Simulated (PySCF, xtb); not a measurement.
Lewis adducts of Ga(CH3)3. All species are isolated molecules in the gas phase. One relaxed conformer stands for each flexible species; it need not be the lowest. Strings in code marks are SMILES.

Quantity: electronic binding energy of the ligand (relaxed singlet parts, no counterpoise or zero-point term), in kcal/mol.

Level 1: PBE-D3(BJ)/def2-TZVP // PBE0-D3(BJ)/def2-SVP (PySCF)
Level 2: GFN2-xTB (xtb)

```json
[
 {"species": "H2S: [Ga(CH3)3(H2S)]", "level 2": "11.2"},
 {"species": "O(CH3)2: [Ga(CH3)3(O(CH3)2)]", "level 2": "20.3"},
 {"species": "CH3CN: [Ga(CH3)3(CH3CN)]", "level 2": "19.0"}
]
```

Question: What does level 1 give for each?

Answer: 
- H2S: [Ga(CH3)3(H2S)]: 9.08
- O(CH3)2: [Ga(CH3)3(O(CH3)2)]: 12.8
- CH3CN: [Ga(CH3)3(CH3CN)]: 11.1
